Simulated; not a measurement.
Reaction: C2H3N (acetonitrile, SMILES C(#N)C) → CH3 (SMILES [CH3], doublet) + CN (SMILES [C]#N, doublet) (the C-C bond breaks)
Each species at its own B3LYP-D3(BJ)/def2-TZVP minimum.

Property: bond dissociation energy (electronic), in kcal/mol. Radicals and triplets start from unrestricted determinants; spin-orbit coupling is neglected. CBS(X,Y): correlation extrapolated as X^-3, Hartree-Fock from the larger set (Q,5: extrapolated as (X+1)exp(-9√X)). A bracket is a step between two methods taken in the basis named. Functionals run without relativity, which enters their differences from the composite value. Double hybrids freeze cores in their MP2 part. 'core' is core correlation in cc-pwCVTZ, 'X2C' scalar relativity in cc-pVTZ-DK, both at CCSD(T). The UHF reference of CN ([C]#N, doublet) is spin-contaminated (<S^2> up to 0.37 over the pure value in the sets run).

CCSD(T)/CBS(cc-pVQZ,cc-pV5Z) + [CCSDT(Q) - CCSD(T)]/cc-pVDZ + core + X2C gives 127.3 kcal/mol.

Task: What does PBE/def2-TZVPD give here, and how do the other levels compare?

Result: PBE gives 128.3 kcal/mol, 1.0 kcal/mol above it. Differences of the others: B3LYP/def2-TZVPD -0.3; wB97M-V/def2-TZVPD 7.3; B2PLYP/def2-TZVPD 0.7; CCSD(T)/CBS(cc-pVQZ,cc-pV5Z) + core + X2C 1.8 kcal/mol.
